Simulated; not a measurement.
Input file:

```yaml
crystal:
  periodic: [false, false, false]
  atoms:
    - {symbol: B, position_ang: [0.000000, 0.000000, 0.883625]}
    - {symbol: B, position_ang: [0.000000, 0.000000, -0.631972]}
    - {symbol: Cl, position_ang: [0.000000, 0.000000, -2.309722]}
    - {symbol: H, position_ang: [0.000000, 0.000000, 2.058069]}
basis:
  gaussian: {orbitals: 6-31G}
magnetization: {spin_polarized: false}
correlation: {method: bccd_t, electrons: outside_noble_gas}
```

```sh
$ dft run in.yaml --threads 1 --pin off --events-out ev --progress --plain --max-ram 2393MiB
```

Log:

```
424 factors; integrals over basis functions are off by at most 2.2e-4 eV
mean field evaluation 1: about -13857.2262 eV, gradient 1.3e1 eV
mean field evaluation 2: about -13857.2324 eV, gradient 1.3e1 eV
mean field evaluation 4: about -13858.1165 eV, gradient 1.4e0 eV
mean field evaluation 8: about -13858.1278 eV, gradient 2.7e-2 eV
mean field evaluation 16: about -13858.1195 eV, gradient 2.9e-1 eV
mean field evaluation 32: about -13858.0899 eV, gradient 2.4e0 eV
mean field -13858.12783531 eV, -509.2768045711 hartree, gradient 3.0e-6 eV, S^2 0.000000; 2 other end points of the search recorded, 0 dependent functions left out; unrestricted orbitals would lower it
7 core orbitals not correlated: weight in the atoms' cores, before any rotation towards them, 1.000 or more for the frozen orbitals, at most 0.000 for the correlated occupied ones
reference -13858.12783531 eV, -509.2768045711 hartree; 7, 7 occupied and 19, 19 virtual orbitals, 424 factors
second order -3.58379480 eV of doubles, -0.00000000 eV of singles
cycle   1  -4.06493643 eV  change   -4.8e-1 eV  update   8.2e-2
cycle   2  -4.27784713 eV  change   -2.1e-1 eV  update   3.1e-2
cycle   3  -4.34883339 eV  change   -7.1e-2 eV  update   1.8e-2
cycle   4  -4.34831025 eV  change    5.2e-4 eV  update   6.4e-3
cycle   5  -4.34806217 eV  change    2.5e-4 eV  update   4.3e-3
cycle   6  -4.34808844 eV  change   -2.6e-5 eV  update   3.6e-3
cycle   7  -4.34913575 eV  change   -1.0e-3 eV  update   2.8e-3
cycle   8  -4.35113507 eV  change   -2.0e-3 eV  update   1.3e-3
cycle   9  -4.35160192 eV  change   -4.7e-4 eV  update   4.7e-4
cycle  10  -4.35157186 eV  change    3.0e-5 eV  update   1.6e-4
cycle  11  -4.35163942 eV  change   -6.8e-5 eV  update   5.9e-5
cycle  12  -4.35165407 eV  change   -1.5e-5 eV  update   1.7e-5
cycle  13  -4.35167690 eV  change   -2.3e-5 eV  update   6.4e-6
cycle  14  -4.35167814 eV  change   -1.2e-6 eV  update   1.6e-6
perturbative correction -0.16526533 eV, -0.0060733888 hartree
Total energy: -13862.64477877 eV, -509.4427991818 hartree
```

Ran on 1 thread of Intel Xeon, shared host: 2.7 s wall, 0.09 GiB peak host memory.
